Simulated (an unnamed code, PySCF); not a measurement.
Bond length: B3LYP/6-311+G** against CCSD(T) for 12 species with C–H bonds (Å; each level at its own relaxed geometries; PySCF for B3LYP/6-311+G**; the unnamed code for the rest; where no basis is named, def2-TZVP; correlated levels with the program's default frozen cores; DFT functionals carry a dispersion term only where D3 is named; B3LYP without a tag has the VWN-RPA local term).

```
species                         quantity  B3LYP/6-311+G**  B3LYP/6-31G*  CCSD(T)  B3LYP/6-311+G** − CCSD(T)
-------------------------  -------------  ---------------  ------------  -------  -------------------------
hydrogen cyanide, singlet  mean C–H bond            1.067         1.070    1.070                     -0.003
acetylene, singlet         mean C–H bond            1.063         1.067    1.066                     -0.003
CH4Si, singlet             mean C–H bond            1.084         1.086    1.086                     -0.002
[CH2N]+, singlet           mean C–H bond            1.081         1.085    1.083                     -0.002
trans-HCOH, singlet        mean C–H bond            1.115         1.123    1.116                     -0.001
CH3B, B=C (C2v), singlet   mean C–H bond            1.087         1.089    1.088                     -0.001
C2H4, singlet              mean C–H bond            1.085         1.087    1.086                     -0.001
BH2(CH3), singlet          mean C–H bond            1.097         1.099    1.098                      0.000
C3H2, singlet              mean C–H bond            1.089         1.091    1.089                      0.000
[CH2F]+, singlet           mean C–H bond            1.097         1.097    1.096                     +0.001
[CH3]+, singlet            mean C–H bond            1.093         1.095    1.093                     +0.001
[CH2OH]+, singlet          mean C–H bond            1.092         1.093    1.091                     +0.001
```

Over these rows B3LYP/6-311+G** lies above CCSD(T) in 3 and below it in 7. Mean signed difference -0.001 Å (median -0.001), mean absolute 0.001 Å. Range: -0.003 (hydrogen cyanide, singlet) to +0.001 ([CH2F]+, singlet); nearest: BH2(CH3), singlet; C3H2, singlet. Mean absolute difference of the other levels: B3LYP/6-31G* 0.002. Closest to frozen-core CCSD(T)/def2-TZVP on these rows: B3LYP/6-311+G** (levels within 20 % of the best count alike).

CCSD(T) is a level with limits of its own, so these are differences from it and not errors. How the rows were picked: each rests on the lowest structure that CCSD(T) found for a species as drawn (not always the lowest isomer of its formula: HCOH is hydroxymethylene, not formaldehyde), here main-group singlets alone whose bonds of this kind lie within 0.06 Å of each other, and only if it has the bonds drawn (isomer and cluster sets apart). 13 such values of this class stand on points that pass the checks (modes over 15 cm⁻¹, clear bonding, no singlet with degenerate open orbitals and, where defined, T1 under 0.022 for singlets or 0.03 for open shells and <S²> within 0.1 of the pure value); d metals and atoms beyond krypton are not taken. For 12 of them B3LYP/6-311+G** reaches like points (same bonds, angles within 12°, torsions within 30°, angle sums at three-coordinate atoms within 8°) that pass too; the other 1 are left out, so the spread may be understated. All of them are shown. Differences are taken before rounding.

trans-HCOH, singlet, CH4Si, singlet, C3H2, singlet: The log notes that the restricted HF determinant, a minimum among restricted ones, is lowered by spin polarisation, as is common in HF with low-lying triplets, stretched bonds or diradicals.
